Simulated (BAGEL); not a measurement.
# [AlH4]− (SMILES [H][Al-]([H])([H])[H]) at NEVPT2(8,8)/6-31G(d) (density fitting with cc-pvqz-jkfit, spherical functions)

What is the vertical ionisation energy of [AlH4]− at NEVPT2(8,8)/6-31G* (density fitting with cc-pvqz-jkfit, spherical functions)? 

The calculation is run with BAGEL 1.2.2.

3 further runs of the same task are left out: 2 that didn't finish, 1 set aside as unsound or not needed.

## Step 1: Starting point

The species is [AlH4]− (5 atoms), meant as a singlet with charge -1. As SMILES, `[H][Al-]([H])([H])[H]`. Geometry: a GFN2-xTB relaxation, a rough one for these elements and not checked as a minimum.

Bond lengths: Al1–H2 1.627 Å, Al1–H3 1.628 Å, Al1–H4 1.628 Å, Al1–H5 1.628 Å. Angles: H2–Al1–H3 109.3°, H2–Al1–H4 109.4°, H2–Al1–H5 109.6°, H3–Al1–H4 109.3°, H3–Al1–H5 109.5°, H4–Al1–H5 109.6°.

## Step 2: The energy at NEVPT2(8,8)/6-31G(d) (density fitting with cc-pvqz-jkfit, spherical functions)

Input file calc.json:

```json
{ "bagel" : [

{
  "title" : "molecule",
  "basis" : "6-31gs.json",
  "df_basis" : "cc-pvqz-jkfit",
  "angstrom" : true,
  "geometry" : [
    { "atom" : "Al", "xyz" : [      -0.001450,      -0.001080,      -0.000010 ] },
    { "atom" : "H", "xyz" : [       0.012860,      -0.019320,       1.627070 ] },
    { "atom" : "H", "xyz" : [       1.530040,       0.013000,      -0.552880 ] },
    { "atom" : "H", "xyz" : [      -0.773910,       1.334120,      -0.520140 ] },
    { "atom" : "H", "xyz" : [      -0.767540,      -1.326720,      -0.554050 ] }
  ]
},

{ "title" : "hf", "charge" : -1 },

{ "title" : "casscf", "nstate" : 1, "nact" : 8, "nclosed" : 5, "charge" : -1, "nspin" : 0, "maxiter" : 200, "natocc" : true },

{
  "title" : "nevpt2",
  "nstate" : 1,
  "nact" : 8,
  "nclosed" : 5,
  "charge" : -1,
  "nspin" : 0,
  "maxiter" : 200,
  "natocc" : true,
  "ncore" : 5
},

{ "title" : "print", "file" : "orbitals.molden", "orbitals" : true }

]}
```

The basis set 6-31G* is read from a file made from the Basis Set Exchange's data (not shown).

The run is started by

```bash
$ BAGEL_NUM_THREADS=1 BAGEL calc.json > calc.out
```

The program printed:

```text
* using 1 threads per process

  ===============================================================
  ===============================================================

  *** Geometry ***

  { "atom" : "Al", "xyz" : [     -0.002740,     -0.002041,     -0.000019 ] },
  { "atom" : "H", "xyz" : [      0.024302,     -0.036510,      3.074717 ] },
  { "atom" : "H", "xyz" : [      2.891357,      0.024566,     -1.044792 ] },
  { "atom" : "H", "xyz" : [     -1.462478,      2.521121,     -0.982922 ] },
  { "atom" : "H", "xyz" : [     -1.450440,     -2.507137,     -1.047003 ] },

  Number of auxiliary basis functions:      352

  Since a DF basis is specified, we compute 2- and 3-index integrals:
    o Being stored without compression. Storage requirement is 0.002 GB

  Number of basis functions:       26
  Number of electrons      :       17

    * METHOD: MOLECULE                             0.11

  *** RHF ***

  === Nuclear Repulsion ===
    18.0977262826

      * DIIS with orbital gradients will be used.

  === RHF iteration (6-31gs.json) ===
      0       -244.19002969          0.01156049           0.01
      1       -244.21085770          0.00248750           0.01
      2       -244.21189308          0.00031634           0.01
      3       -244.21191545          0.00002574           0.01
      4       -244.21191563          0.00000202           0.01
      5       -244.21191563          0.00000032           0.01
      6       -244.21191563          0.00000005           0.01
      7       -244.21191563          0.00000000           0.01
    * SCF iteration converged.

    * Permanent dipole moment:
           (    0.005655,     0.004006,    -0.000388) a.u.

    * METHOD: HF                                   0.10

  ---------------------------
      CASSCF calculation
  ---------------------------

    * nstate   :      1
    * nclosed  :      5
    * nact     :      8
    * nvirt    :     13
  === CASSCF iteration (6-31gs.json) ===

    * Using the second-order algorithm

      0  0      -244.21727946     1.29e-03      0.07

      1  0      -244.24380884     4.65e-03      0.10

      2  0      -244.26077155     9.66e-04      0.10

      3  0      -244.26318555     7.57e-04      0.10

      4  0      -244.26331297     4.17e-04      0.10

      5  0      -244.26332582     2.05e-04      0.10

      6  0      -244.26332840     9.75e-05      0.10

      7  0      -244.26332897     4.60e-05      0.10

      8  0      -244.26332910     2.16e-05      0.10

      9  0      -244.26332913     1.02e-05      0.10

     10  0      -244.26332913     4.78e-06      0.10

     11  0      -244.26332913     2.25e-06      0.10

     12  0      -244.26332914     1.06e-06      0.10

     13  0      -244.26332914     4.96e-07      0.10

     14  0      -244.26332914     2.33e-07      0.10

     15  0      -244.26332914     1.10e-07      0.10

     16  0      -244.26332914     5.14e-08      0.09

     17  0      -244.26332914     2.41e-08      0.09

     18  0      -244.26332914     1.13e-08      0.09

     19  0      -244.26332914     5.30e-09      0.09

    * Second-order optimization converged. *

     guess   0:   closed 1111....             open ........

  === FCI iteration ===

      0  0      -244.21101264     3.85e-03      0.00
      1  0      -244.26161487     9.29e-04      0.00
      2  0      -244.26326966     1.82e-04      0.00
      3  0      -244.26332721     3.50e-05      0.00
      4  0      -244.26332907     5.51e-06      0.00
      5  0      -244.26332913     1.32e-06      0.00
      6  0      -244.26332914     2.82e-07      0.00
      7  0      -244.26332914     5.45e-08      0.00
      8  0      -244.26332914     1.36e-08      0.00
      9  0      -244.26332914     3.05e-09      0.00
     10  0      -244.26332914     6.06e-10      0.00
     11  0      -244.26332914     1.36e-10      0.00
     12  0 *    -244.26332914     2.44e-11      0.00

     * ci vector, state   0, <S^2> = 0.0000
       2222....     0.9812095825

    * METHOD: CASSCF                               1.97

    * freezing 5 orbitals

  === DF-NEVPT2 calculation ===

    * 3-index integral transformation done
    * assembly done

      NEVPT2 correlation energy:   -0.0262689453      0.01

          (+0)      0.0000000000
          (+0)'     0.0000000000
          (+1)      0.0000000000
          (+1)'     0.0000000000
          (+2)      0.0000000000
          (-1)      0.0000000000
          (-1)'    -0.0078821387
          (-2)     -0.0183868066

      NEVPT2 total energy:       -244.2895980804

    * METHOD: NEVPT2                              11.62

    * METHOD: PRINT                                0.00

  ===============================================================
```

Wall time 14 s (1 thread of Arm Neoverse N1, shared host); peak memory 0.54 GiB.

## Step 3: Doublet neutral AlH4, same level

calc.json: that of step 2 with these lines changed.

```diff
@@ -16,17 +16,7 @@
 
-{ "title" : "hf", "charge" : -1 },
+{ "title" : "hf", "charge" : 1 },
 
-{ "title" : "casscf", "nstate" : 1, "nact" : 8, "nclosed" : 5, "charge" : -1, "nspin" : 0, "maxiter" : 200, "natocc" : true },
+{ "title" : "casscf", "nstate" : 1, "nact" : 8, "nclosed" : 5, "nspin" : 1, "maxiter" : 200, "natocc" : true },
 
-{
-  "title" : "nevpt2",
-  "nstate" : 1,
-  "nact" : 8,
-  "nclosed" : 5,
-  "charge" : -1,
-  "nspin" : 0,
-  "maxiter" : 200,
-  "natocc" : true,
-  "ncore" : 5
-},
+{ "title" : "nevpt2", "nstate" : 1, "nact" : 8, "nclosed" : 5, "nspin" : 1, "maxiter" : 200, "natocc" : true, "ncore" : 5 },
```

The basis set 6-31G* is read from a file made from the Basis Set Exchange's data (not shown).

The run is started by

```bash
$ BAGEL_NUM_THREADS=1 BAGEL calc.json > calc.out
```

The program printed:

```text
* using 1 threads per process

  ===============================================================
  ===============================================================

  *** Geometry ***

  { "atom" : "Al", "xyz" : [     -0.002740,     -0.002041,     -0.000019 ] },
  { "atom" : "H", "xyz" : [      0.024302,     -0.036510,      3.074717 ] },
  { "atom" : "H", "xyz" : [      2.891357,      0.024566,     -1.044792 ] },
  { "atom" : "H", "xyz" : [     -1.462478,      2.521121,     -0.982922 ] },
  { "atom" : "H", "xyz" : [     -1.450440,     -2.507137,     -1.047003 ] },

  Number of auxiliary basis functions:      352

  Since a DF basis is specified, we compute 2- and 3-index integrals:
    o Being stored without compression. Storage requirement is 0.002 GB

  Number of basis functions:       26
  Number of electrons      :       17

    * METHOD: MOLECULE                             0.11

  *** RHF ***

  === Nuclear Repulsion ===
    18.0977262826

      * DIIS with orbital gradients will be used.

  === RHF iteration (6-31gs.json) ===
      0       -243.45694006          0.02738284           0.01
      1       -243.52472286          0.01085870           0.01
      2       -243.53421009          0.00469340           0.01
      3       -243.53959100          0.00496067           0.01
      4       -243.54149928          0.00532691           0.01
      5       -243.53248186          0.00310511           0.01
      6       -243.53147972          0.00238718           0.01
      7       -243.53184431          0.00093123           0.01
      8       -243.53211780          0.00091357           0.01
      9       -243.53237883          0.00043521           0.01
     10       -243.53242232          0.00024799           0.01
     11       -243.53242676          0.00012028           0.01
     12       -243.53243485          0.00006641           0.01
     13       -243.53243617          0.00002791           0.01
     14       -243.53243650          0.00002818           0.01
     15       -243.53243632          0.00002700           0.01
     16       -243.53243623          0.00002636           0.01
     17       -243.53243489          0.00001483           0.01
     18       -243.53243457          0.00000903           0.01
     19       -243.53243454          0.00000454           0.01
     20       -243.53243453          0.00000094           0.01
     21       -243.53243453          0.00000013           0.01
     22       -243.53243453          0.00000004           0.01
     23       -243.53243453          0.00000002           0.01
     24       -243.53243453          0.00000001           0.01
    * SCF iteration converged.

    * Permanent dipole moment:
           (   -1.075653,    -0.270230,     0.231386) a.u.

    * METHOD: HF                                   0.21

  ---------------------------
      CASSCF calculation
  ---------------------------

    * nstate   :      1
    * nclosed  :      5
    * nact     :      8
    * nvirt    :     13
  === CASSCF iteration (6-31gs.json) ===

    * Using the second-order algorithm

      0  0      -244.06238650     1.62e-02      0.09

      1  0      -244.08484307     2.67e-03      0.11

      2  0      -244.10574715     2.41e-03      0.12

      3  0      -244.11550531     9.74e-04      0.12

      4  0      -244.11665899     4.41e-04      0.12

      5  0      -244.11672233     1.47e-04      0.12

      6  0      -244.11672582     6.38e-05      0.12

      7  0      -244.11672663     3.79e-05      0.12

      8  0      -244.11672699     2.54e-05      0.12

      9  0      -244.11672718     1.79e-05      0.12

     10  0      -244.11672728     1.29e-05      0.12

     11  0      -244.11672733     9.35e-06      0.12

     12  0      -244.11672736     6.83e-06      0.12

     13  0      -244.11672738     5.01e-06      0.12

     14  0      -244.11672739     3.68e-06      0.12

     15  0      -244.11672739     2.70e-06      0.12

     16  0      -244.11672740     1.99e-06      0.12

     17  0      -244.11672740     1.46e-06      0.12

     18  0      -244.11672740     1.08e-06      0.12

     19  0      -244.11672740     7.92e-07      0.12

     20  0      -244.11672740     5.83e-07      0.12

     21  0      -244.11672740     4.29e-07      0.12

     22  0      -244.11672740     3.16e-07      0.12

     23  0      -244.11672740     2.32e-07      0.12

     24  0      -244.11672740     1.71e-07      0.12

     25  0      -244.11672740     1.26e-07      0.12

     26  0      -244.11672740     9.27e-08      0.12

     27  0      -244.11672740     6.83e-08      0.11

     28  0      -244.11672740     5.03e-08      0.11

     29  0      -244.11672740     3.70e-08      0.12

     30  0      -244.11672740     2.73e-08      0.11

     31  0      -244.11672740     2.01e-08      0.11

     32  0      -244.11672740     1.48e-08      0.11

     33  0      -244.11672740     1.09e-08      0.11

     34  0      -244.11672740     7.95e-09      0.11

    * Second-order optimization converged. *

     guess   0:   closed 111.....             open ...1....

  === FCI iteration ===

      0  0      -244.05961250     4.01e-03      0.00
      1  0      -244.11104978     1.34e-03      0.00
      2  0      -244.11596417     4.63e-04      0.00
      3  0      -244.11653991     1.81e-04      0.00
      4  0      -244.11666869     1.19e-04      0.00
      5  0      -244.11672131     5.11e-05      0.00
      6  0      -244.11672670     1.41e-05      0.00
      7  0      -244.11672720     5.02e-06      0.00
      8  0      -244.11672727     2.08e-06      0.00
      9  0      -244.11672729     1.96e-06      0.00
     10  0      -244.11672733     3.21e-06      0.00
     11  0      -244.11672738     2.41e-06      0.00
     12  0      -244.11672740     9.04e-07      0.00
     13  0      -244.11672740     2.68e-07      0.00
     14  0      -244.11672740     8.74e-08      0.00
     15  0      -244.11672740     3.20e-08      0.00
     16  0      -244.11672740     2.44e-08      0.00
     17  0      -244.11672740     4.25e-08      0.00
     18  0      -244.11672740     2.69e-08      0.00
     19  0      -244.11672740     9.01e-09      0.00
    ** throwing out 1 trial vectors **
     20  0      -244.11672740     3.13e-09      0.00
    ** throwing out 1 trial vectors **
     21  0      -244.11672740     1.08e-09      0.00
    ** throwing out 1 trial vectors **
     22  0      -244.11672740     3.27e-10      0.00
    ** throwing out 1 trial vectors **
     23  0 *    -244.11672740     9.19e-11      0.00

     * ci vector, state   0, <S^2> = 0.7500
       222a....     0.9723943213
       a22b...a    -0.0626626125
       22.a.2..     0.0550609038
       2.2a..2.     0.0543134642
       22.a2...     0.0503815675

    * METHOD: CASSCF                               4.12

    * freezing 5 orbitals

  === DF-NEVPT2 calculation ===

    * 3-index integral transformation done
    * assembly done

      NEVPT2 correlation energy:   -0.0225118329      0.01

          (+0)      0.0000000000
          (+0)'     0.0000000000
          (+1)      0.0000000000
          (+1)'     0.0000000000
          (+2)      0.0000000000
          (-1)      0.0000000000
          (-1)'    -0.0104123370
          (-2)     -0.0120994960

      NEVPT2 total energy:       -244.1392392314

    * METHOD: NEVPT2                              11.14

    * METHOD: PRINT                                0.00

  ===============================================================
```

It took 16 s on 1 thread of Arm Neoverse N1, shared host; peak memory 0.53 GiB.

## Step 4: Outcome

Level: NEVPT2(8,8)/6-31G* (density fitting with cc-pvqz-jkfit, spherical functions), 5 core orbitals frozen.

| quantity | value |
| --- | --- |
| singlet [AlH4]−: total energy | -244.28960 Eh |
| doublet neutral AlH4: total energy | -244.13924 Eh |
| vertical detachment energy (to the doublet neutral) | 4.091 eV |

In words: The vertical ionisation energy comes to 4.09 eV (395 kJ/mol).
